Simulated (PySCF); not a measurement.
Isomers of C5H8.

All values: CAM-B3LYP/aug-cc-pVTZ (PySCF) at PBE0-D3(BJ)/def2-TZVP geometries, gas phase, one conformer each. Core orbitals are frozen in the response; Δα² is half the sum of the squared differences of the principal polarisabilities. Dipoles and anisotropies that the point group forbids are given as zero.

Problem. Rank by polarisability anisotropy Δα, lowest first.
A. `C=C=C(C)C`
B. `C=C1CCC1`
C. `C1CC12CC2` (spiropentane)
D. `[CH:1]#[C:2][CH2:3][CH2:4][CH3:5]` with C2–C3–C4–C5 180° (1-pentyne)
E. `[CH2:1]=[CH:2]/[CH:3]=[CH:4]/[CH3:5]` with C1–C2–C3–C4 180°
F. bicyclo[2.1.0]pentane (`C1C[C@H]2C[C@@H]12`)

Solution. F (0.98 Å³), C (1.68 Å³), B (3.60 Å³), D (4.60 Å³), A (6.41 Å³), E (8.73 Å³).

Problem. Rank by HOMO–LUMO gap, lowest first.
A. `[CH:1]#[C:2][CH2:3][CH2:4][CH3:5]` with C2–C3–C4–C5 180°
B. bicyclo[2.1.0]pentane (`C1C[C@H]2C[C@@H]12`)
C. `[CH2:1]=[CH:2]/[CH:3]=[CH:4]/[CH3:5]` with C1–C2–C3–C4 180°
D. `C(C)(C)=C=C`
E. `C=C1CCC1`
F. spiropentane, `C1CC12CC2`

Solution. C (8.02 eV), D (8.44 eV), E (8.65 eV), B (9.03 eV), A (9.30 eV), F (9.51 eV).

Problem. Rank by mean static polarisability, lowest first.
A. bicyclo[2.1.0]pentane (`C1C[C@H]2C[C@@H]12`)
B. `[CH:1]#[C:2][CH2:3][CH2:4][CH3:5]` with C2–C3–C4–C5 180°
C. `C=C=C(C)C`
D. spiropentane, `C1CC12CC2`
E. `[CH2:1]=[CH:2]/[CH:3]=[CH:4]/[CH3:5]` with C1–C2–C3–C4 180°

Solution. A (8.21 Å³), D (8.53 Å³), B (9.10 Å³), C (9.93 Å³), E (10.49 Å³).

All values together:

| SMILES | μ (D) | HOMO (eV) | LUMO (eV) | α (Å³) | Δα (Å³) |
| --- | --- | --- | --- | --- | --- |
| C=C1CCC1 | 0.59 | -8.34 | 0.31 | 8.96 | 3.60 |
| C1CC12CC2 | 0.00 | -9.14 | 0.37 | 8.53 | 1.68 |
| C#CCCC | 0.89 | -9.04 | 0.26 | 9.10 | 4.60 |
| C=C/C=C/C | 0.69 | -7.69 | 0.32 | 10.49 | 8.73 |
| C=C=C(C)C | 0.63 | -8.19 | 0.25 | 9.93 | 6.41 |
| C1C[C@H]2C[C@@H]12 | 0.26 | -8.70 | 0.33 | 8.21 | 0.98 |

Conformers: `[CH:1]#[C:2][CH2:3][CH2:4][CH3:5]` with C2–C3–C4–C5 180°; `[CH2:1]=[CH:2]/[CH:3]=[CH:4]/[CH3:5]` with C1–C2–C3–C4 180°.

Cost: 6 timed runs behind this (TDDFT CAM-B3LYP/aug-cc-pVTZ; inputs of 13 atoms) took 46 s to 2.6 min of wall time each (median 1.8 min), on 2 threads of various Intel Xeon processors. The hosts were shared, so the times are rough.
